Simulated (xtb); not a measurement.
# CH3FN2 (SMILES [H]/N=C(/N)F) at GFN2-xTB

We compute a geometry optimisation of CH3FN2. 

The calculation is run with xtb 6.7.1.

6 further runs of the same task are left out: 6 set aside as unsound or not needed.

## (1) The system as given

CH3FN2: 7 atoms, total charge 0, spin state singlet. As SMILES, `[H]/N=C(/N)F`. All atoms were displaced at random from a relaxed shape. The run starts from this shape.

Bond lengths: N1–C2 1.153 Å, C2–N3 1.427 Å, C2–F4 1.502 Å, N1–H5 0.965 Å, N3–H6 1.098 Å, N3–H7 1.058 Å. Angles: N1–C2–N3 132.6°, N1–C2–F4 122.8°, N3–C2–F4 101.8°, C2–N1–H5 118.1°, C2–N3–H6 117.0°, C2–N3–H7 125.7°, H6–N3–H7 109.0°.

## (2) A structure relaxation at GFN2-xTB

The input, .CHRG:

```
0
```

The input, .UHF:

```
0
```

The input, mol.xyz:

```xyz
7

N     -0.86959000     1.00860000    -0.34069000
C     -0.35725000     0.01414000    -0.06206000
N      0.81876000    -0.28992000     0.68615000
F     -0.56037000    -1.25205000    -0.84393000
H     -1.55242000     0.99276000    -1.02254000
H      1.31519000     0.54691000     1.19602000
H      1.54421000    -1.01509000     0.42813000
```

The run is started by

```console
$ xtb mol.xyz --gfn 2 --opt normal > xtb.out
```

What it wrote:

```text
* xtb version 6.7.1
[...]
          :  # basis functions                  19          :
[...]
          :  # electrons                        24          :
[...]
          :  Hamiltonian                  GFN2-xTB          :
[...]
          :  net charge                          0          :
          :  unpaired electrons                  0          :
[...]
   *** convergence criteria satisfied after 10 iterations ***
[...]
   *** GEOMETRY OPTIMIZATION CONVERGED AFTER 10 ITERATIONS ***
[...]
   *** convergence criteria satisfied after 3 iterations ***
[...]
         ::                     SUMMARY                     ::
         :::::::::::::::::::::::::::::::::::::::::::::::::::::
         :: total energy             -14.234464682387 Eh    ::
         :: gradient norm              0.000822872704 Eh/a0 ::
         :: HOMO-LUMO gap              5.427923821302 eV    ::
         ::.................................................::
         :: SCC energy               -14.376085149551 Eh    ::
         :: -> isotropic ES            0.037324837578 Eh    ::
         :: -> anisotropic ES          0.001057268412 Eh    ::
         :: -> anisotropic XC          0.004373748023 Eh    ::
         :: -> dispersion             -0.002383941208 Eh    ::
         :: repulsion energy           0.141620467163 Eh    ::
         :: add. restraining           0.000000000000 Eh    ::
         :: total charge               0.000000000000 e     ::
         :::::::::::::::::::::::::::::::::::::::::::::::::::::
[...]
        12        2.0000           -0.4053645             -11.0305 (HOMO)
        13                         -0.2058919              -5.6026 (LUMO)
[...]
     #   Z          covCN         q      C6AA      α(0)
     1   7 N        1.782    -0.383    30.834     8.224
     2   6 C        2.603     0.332    21.381     7.562
     3   7 N        2.646    -0.261    26.782     7.686
     4   9 F        0.788    -0.262    11.897     4.074
     5   1 H        0.860     0.172     1.259     1.758
     6   1 H        0.861     0.201     1.099     1.642
     7   1 H        0.860     0.201     1.100     1.643
[...]
     #   Z sym  total        # sym  WBO       # sym  WBO       # sym  WBO
 ---------------------------------------------------------------------------
     1   7 N    3.017 --     2 C    1.784     5 H    0.938     3 N    0.169
                             4 F    0.112
     2   6 C    3.909 --     1 N    1.784     3 N    1.223     4 F    0.891
     3   7 N    3.331 --     2 C    1.223     6 H    0.942     7 H    0.941
                             1 N    0.169
     4   9 F    1.060 --     2 C    0.891     1 N    0.112
     5   1 H    0.970 --     1 N    0.938
     6   1 H    0.959 --     3 N    0.942
     7   1 H    0.960 --     3 N    0.941
 ---------------------------------------------------------------------------
[...]
molecular dipole:
                 x           y           z       tot (Debye)
 q only:        0.788       0.090       0.522
   full:        0.869      -0.166       0.337       2.406
molecular quadrupole (traceless):
[...]
          | TOTAL ENERGY              -14.234464682387 Eh   |
          | GRADIENT NORM               0.000822872704 Eh/α |
          | HOMO-LUMO GAP               5.427923821302 eV   |
           -------------------------------------------------
[...]
```

Standard error:

```text
normal termination of xtb
```

It also wrote xtbopt.xyz:

```text
7
 energy: -14.234464682387 gnorm: 0.000822872704 xtb: 6.7.1
N           -0.83059809810448        1.01580631835895       -0.29891770264784
C           -0.19869610127045       -0.04726156109829       -0.17216917805488
N            0.84175772600956       -0.24561737418085        0.65697031921932
F           -0.50101232489613       -1.21087492812234       -0.84727018580515
H           -1.62169182149047        0.99169823588196       -0.92714406609799
H            1.23584025783976        0.56443920428770        1.09928373488444
H            1.41293036191220       -1.06283989512713        0.53032707850210
```

It took 0.063 s on 1 thread of Intel Xeon at 2.70GHz, shared host.

The path in brief:

```
step  energy from the first frame kept (eV)
   0                                 0.0000
   1                                -0.8701
   2                                -1.0071
   3                                -1.0401
   4                                -1.0556
   5                                -1.0590
   6                                -1.0606
   7                                -1.0610
   8                                -1.0612
   9                                -1.0613
```

After the run. Bond lengths: N1–C2 1.243 Å, C2–N3 1.345 Å, C2–F4 1.379 Å, N1–H5 1.010 Å, N3–H6 1.004 Å, N3–H7 1.005 Å. Angles: N1–C2–N3 125.6°, N1–C2–F4 124.1°, N3–C2–F4 110.3°, C2–N1–H5 116.2°, C2–N3–H6 117.2°, C2–N3–H7 118.8°, H6–N3–H7 119.3°.

## (3) Outcome

Level: GFN2-xTB.

```
                      quantity         value
       total energy at the end  -14.23446 Eh
                 dipole moment        2.41 D
                   HOMO energy     -11.03 eV
                   LUMO energy      -5.60 eV
                 HOMO–LUMO gap       5.43 eV
             dispersion energy  -6.26 kJ/mol
mean polarisability (D4 model)    32.6 bohr³
```

At the final geometry: Bond lengths: N1–C2 1.243 Å, C2–N3 1.345 Å, C2–F4 1.379 Å, N1–H5 1.010 Å, N3–H6 1.004 Å, N3–H7 1.005 Å. Angles: N1–C2–N3 125.6°, N1–C2–F4 124.1°, N3–C2–F4 110.3°, C2–N1–H5 116.2°, C2–N3–H6 117.2°, C2–N3–H7 118.8°, H6–N3–H7 119.3°. The optimisation took 10 steps and changed the energy by -1.061 eV.
